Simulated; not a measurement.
Input (CCSD(T)/aug-cc-pV(D+d)Z):
A basis named .json is the Basis Set Exchange file of that set.

Input:
```yaml
crystal:
  periodic: [false, false, false]
  atoms:
    - {symbol: P, position_ang: [-0.00000000, -0.00000000, -0.94474959]}
    - {symbol: P, position_ang: [0.00000000, 0.00000000, 0.94474959]}
basis:
  gaussian:
    orbitals: aug-cc-pV_D+d_Z.json
magnetization: {spin_polarized: true, initial_magnetization: 2}
correlation: {method: ccsd_t, electrons: outside_noble_gas}
```

Output:

```
Functional definition: HF
integrals: 0.06 GiB planned
650 factors; integrals over basis functions are off by at most 7.8e-4 eV
mean field: 0.18 GiB planned
mean field evaluation 1: about -18540.2228 eV, gradient 6.9e0 eV
mean field evaluation 2: about -18540.2310 eV, gradient 6.9e0 eV
mean field evaluation 4: about -18540.7697 eV, gradient 1.1e0 eV
mean field evaluation 8: about -18540.7922 eV, gradient 1.7e-3 eV
mean field evaluation 16: about -18540.8560 eV, gradient 7.0e-1 eV
mean field evaluation 32: about -18542.0872 eV, gradient 3.9e-2 eV
mean field evaluation 64: about -18541.6112 eV, gradient 5.7e0 eV
mean field evaluation 96: about -18540.3788 eV, gradient 8.1e0 eV
mean field evaluation 128: about -18541.3191 eV, gradient 1.5e-6 eV
mean field evaluation 160: about -18542.0862 eV, gradient 1.3e-1 eV
mean field evaluation 192: about -18541.9512 eV, gradient 1.6e0 eV
mean field evaluation 224: about -18542.0500 eV, gradient 9.8e-1 eV
mean field evaluation 256: about -18538.3259 eV, gradient 1.2e1 eV
mean field evaluation 288: about -18541.3191 eV, gradient 3.4e-3 eV
mean field evaluation 320: about -18540.8451 eV, gradient 7.0e-2 eV
mean field evaluation 352: about -18540.7922 eV, gradient 6.3e-3 eV
mean field evaluation 384: about -18542.0830 eV, gradient 7.6e-4 eV
mean field evaluation 416: about -18540.7922 eV, gradient 3.5e-4 eV
mean field evaluation 448: about -18538.3150 eV, gradient 6.0e-3 eV
mean field evaluation 480: about -18542.0830 eV, gradient 1.9e-3 eV
mean field evaluation 512: about -18541.3191 eV, gradient 5.0e-2 eV
mean field evaluation 544: about -18538.4309 eV, gradient 4.9e-1 eV
mean field evaluation 576: about -18541.3191 eV, gradient 2.3e-2 eV
mean field evaluation 608: about -18540.7922 eV, gradient 1.6e-2 eV
mean field evaluation 640: about -18541.1192 eV, gradient 3.6e0 eV
mean field evaluation 672: about -18540.7922 eV, gradient 7.4e-4 eV
mean field -18542.08741927 eV, -681.4091443798 hartree, gradient 2.1e-6 eV, S^2 2.118486; 21 other end points of the search recorded, 0 dependent functions left out
determinant -18542.08741927 eV, -681.4091443798 hartree, with singles and doubles -18547.96433598 eV, -681.6251170854 hartree
determinant -18541.31912848 eV, -681.3809102141 hartree, with singles and doubles -18547.33280120 eV, -681.6019086103 hartree
determinant -18540.84532702 eV, -681.3634983317 hartree, with singles and doubles -18547.23678026 eV, -681.5983799061 hartree
determinant -18540.79215940 eV, -681.3615444577 hartree, with singles and doubles -18547.26464910 eV, -681.5994040670 hartree
determinant -18542.08301290 eV, -681.4089824489 hartree, with singles and doubles -18547.97330023 eV, -681.6254465157 hartree
determinant -18542.08741927 eV, -681.4091443798 hartree, with singles and doubles -18547.97845074 eV, -681.6256357932 hartree
determinant -18542.08301290 eV, -681.4089824489 hartree, with singles and doubles -18547.98368069 eV, -681.6258279903 hartree
10 core orbitals not correlated
reference -18542.08301290 eV, -681.4089824489 hartree; 6, 4 occupied and 48, 50 virtual orbitals, 650 factors
second order -4.95359586 eV of doubles, -0.00000000 eV of singles
coupled cluster: 0.17 GiB planned
cycle   1  -5.90066807 eV  change   -2.9e-7 eV  update   2.1e-6
coupled cluster: 0.17 GiB planned
perturbative correction -0.30599931 eV, -0.0112452674 hartree
Total energy: -18548.28968029 eV, -681.6370732683 hartree
```

This state (charge 0, triplet) is run at the relaxed geometry of the species with charge 0 and multiplicity 1, and is a spin state other than that species' own.
